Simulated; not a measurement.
Born–Oppenheimer molecular dynamics of BH$_{4}$NO (7 atoms, charge 0, multiplicity 1). It starts from a relaxed structure.

All numbers below come from RKS BHLYP-D4/cc-pVDZ.

| Quantity | Value |
| --- | --- |
| ensemble | NVE (velocity Verlet) |
| time step | 0.5 fs |
| steps asked | 100 |
| starting velocities drawn for | 300 K |
| seed | 612253 |

Frames 0.5 fs apart, positions in Å.

Velocities at 35 fs (Å/ps):

```
B 0.05 0.40 2.98
N -0.12 0.50 -1.70
H -6.62 1.55 -13.23
H 3.49 -2.80 22.40
O 1.20 -1.29 -1.00
H -11.88 17.33 -4.51
H -2.87 -6.99 2.96
```

```xyz
7
Properties=species:S:1:pos:R:3 time_fs=35 energy_less_start_eV=0.118 T=119
B 0.096 -0.202 0.173
N -0.026 0.035 1.500
H -0.837 0.257 2.014
H 0.741 0.071 2.120
O 1.344 -0.301 -0.386
H 1.331 -0.428 -1.324
H -0.873 -0.290 -0.489
7
Properties=species:S:1:pos:R:3 time_fs=35.5 energy_less_start_eV=0.111 T=130
B 0.096 -0.201 0.175
N -0.026 0.036 1.499
H -0.841 0.258 2.007
H 0.744 0.069 2.132
O 1.345 -0.301 -0.387
H 1.325 -0.419 -1.327
H -0.875 -0.294 -0.488
7
Properties=species:S:1:pos:R:3 time_fs=36 energy_less_start_eV=0.104 T=139
B 0.096 -0.201 0.176
N -0.026 0.036 1.499
H -0.849 0.259 2.000
H 0.749 0.068 2.143
O 1.345 -0.302 -0.387
H 1.318 -0.411 -1.330
H -0.878 -0.297 -0.488
7
Properties=species:S:1:pos:R:3 time_fs=36.5 energy_less_start_eV=0.100 T=146
B 0.096 -0.201 0.176
N -0.026 0.036 1.499
H -0.858 0.259 1.993
H 0.754 0.067 2.154
O 1.346 -0.303 -0.387
H 1.312 -0.403 -1.333
H -0.883 -0.301 -0.489
7
Properties=species:S:1:pos:R:3 time_fs=37 energy_less_start_eV=0.098 T=149
B 0.097 -0.201 0.176
N -0.026 0.037 1.500
H -0.869 0.260 1.986
H 0.759 0.066 2.162
O 1.347 -0.303 -0.388
H 1.306 -0.395 -1.336
H -0.888 -0.304 -0.490
7
Properties=species:S:1:pos:R:3 time_fs=37.5 energy_less_start_eV=0.097 T=152
B 0.097 -0.201 0.176
N -0.025 0.037 1.501
H -0.881 0.259 1.978
H 0.763 0.065 2.169
O 1.347 -0.304 -0.388
H 1.299 -0.387 -1.339
H -0.894 -0.308 -0.492
7
Properties=species:S:1:pos:R:3 time_fs=38 energy_less_start_eV=0.093 T=157
B 0.098 -0.201 0.175
N -0.025 0.038 1.502
H -0.893 0.259 1.969
H 0.765 0.063 2.173
O 1.348 -0.305 -0.388
H 1.293 -0.380 -1.342
H -0.900 -0.311 -0.494
7
Properties=species:S:1:pos:R:3 time_fs=38.5 energy_less_start_eV=0.087 T=167
B 0.099 -0.201 0.174
N -0.024 0.038 1.505
H -0.905 0.258 1.959
H 0.765 0.062 2.174
O 1.348 -0.305 -0.389
H 1.287 -0.372 -1.343
H -0.906 -0.313 -0.496
7
Properties=species:S:1:pos:R:3 time_fs=39 energy_less_start_eV=0.078 T=181
B 0.099 -0.201 0.172
N -0.024 0.039 1.508
H -0.916 0.255 1.948
H 0.763 0.061 2.173
O 1.349 -0.306 -0.389
H 1.281 -0.365 -1.344
H -0.911 -0.316 -0.498
7
Properties=species:S:1:pos:R:3 time_fs=39.5 energy_less_start_eV=0.067 T=197
B 0.100 -0.201 0.170
N -0.023 0.040 1.511
H -0.925 0.253 1.937
H 0.759 0.061 2.170
O 1.349 -0.307 -0.390
H 1.275 -0.358 -1.344
H -0.916 -0.318 -0.500
7
Properties=species:S:1:pos:R:3 time_fs=40 energy_less_start_eV=0.059 T=209
B 0.101 -0.201 0.168
N -0.022 0.041 1.514
H -0.933 0.249 1.925
H 0.754 0.060 2.165
O 1.349 -0.307 -0.390
H 1.270 -0.352 -1.343
H -0.920 -0.320 -0.501
7
Properties=species:S:1:pos:R:3 time_fs=40.5 energy_less_start_eV=0.057 T=213
B 0.101 -0.202 0.165
N -0.022 0.042 1.518
H -0.938 0.244 1.912
H 0.748 0.060 2.159
O 1.350 -0.308 -0.391
H 1.265 -0.345 -1.342
H -0.923 -0.321 -0.502
```

Of the whole run (50 fs, mean temperature of the second half 155 K): The conserved energy stayed within 0.22 meV per atom of its start (net change 0.048 meV per atom), so the integration is sound. A run of 0.05 ps of so small a system gives no equilibrium averages.

Time of the run: 110 s on 1 thread of Intel(R) Xeon(R) Platinum 8488C (Sapphire Rapids), with other jobs on the host, peak memory 0.13 GiB.
